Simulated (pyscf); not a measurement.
Thermochemistry of product channels of F–Hf(F)(F)–F (SMILES [F][Hf]([F])([F])[F]) + HCl (SMILES Cl) on the singlet surface, in kJ/mol, from ωB97M-D3(BJ)/def2-TZVP energies (ideal gas, 1 atm, RRHO with modes under 100 cm⁻¹ raised to 100, one conformer, R ln 2 for rigid chiral ones). Optimised with ωB97X-D3(BJ)/def2-SVP in PySCF.

```tsv
products	ΔE	ΔH(298 K)	ΔG(298 K)	ΔG(900 K)
F–Cl (SMILES FCl) + F–HfH(F)–F (SMILES [F][HfH]([F])[F])	+504.9	+500.6	+494.5	(withheld)
HF (SMILES F) + F–Hf(F)(F)–Cl (SMILES [F][Hf]([F])([F])[Cl])	(withheld)	+27.4	+24.5	+17.9
```

**Question.** Complete the blanks.

**Answer.** 
- F–Cl (SMILES FCl) + F–HfH(F)–F (SMILES [F][HfH]([F])[F]), ΔG(900 K): +483.6
- HF (SMILES F) + F–Hf(F)(F)–Cl (SMILES [F][Hf]([F])([F])[Cl]), ΔE: +22.1

These are energies of the channels, which say nothing of barriers. Elements past Kr carry the def2 core potentials, without spin-orbit coupling.
